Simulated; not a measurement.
The input (input.yaml):

```yaml
crystal:
  periodic: [false, false, false]
  atoms:
    - { symbol: Si, position_ang: [-0.9894, 0.1388, -0.3944] }
    - { symbol: Cl, position_ang: [0.171, -1.5718, -1.7898] }
    - { symbol: H, position_ang: [-0.8845, 0.908, -1.6206] }
    - { symbol: H, position_ang: [-1.5227, 1.1691, 0.5398] }
    - { symbol: H, position_ang: [-1.7917, -1.0114, -0.0194] }
    - { symbol: H, position_ang: [0.7532, -0.6769, -0.3969] }
    - { symbol: C, position_ang: [0.8921, 0.163, 0.7022] }
    - { symbol: H, position_ang: [1.9006, -0.263, 0.7292] }
    - { symbol: H, position_ang: [0.4426, -0.0852, 1.6524] }
    - { symbol: H, position_ang: [1.029, 1.2292, 0.5976] }
magnetization:
  spin_polarized: true
basis:
  gaussian: { orbitals: def2-SVP }
hamiltonian:
  xc: b3lyp
relax:
  f_tol: 0.15
  max_steps: 25
  restrain:
    - { distance: [0, 6], at: 3.17, k: 30.0 }
    - { distance: [5, 1], at: 2.63, k: 30.0 }
    - { distance: [0, 1], at: 2.13, k: 30.0 }
    - { distance: [5, 6], at: 1.07, k: 30.0 }
```

Run as:

```bash
$ dft run input.yaml --threads 2 --pin off --max-ram 3072MiB --backend cpu --events-out ev --progress --plain --runs-dir out
```

Hardware: 2 threads of Arm Neoverse V1, with other jobs on the host.

Roughly how long does this run take, and how much memory?

31 s, with a peak of 0.22 GiB, for 11 ionic steps.
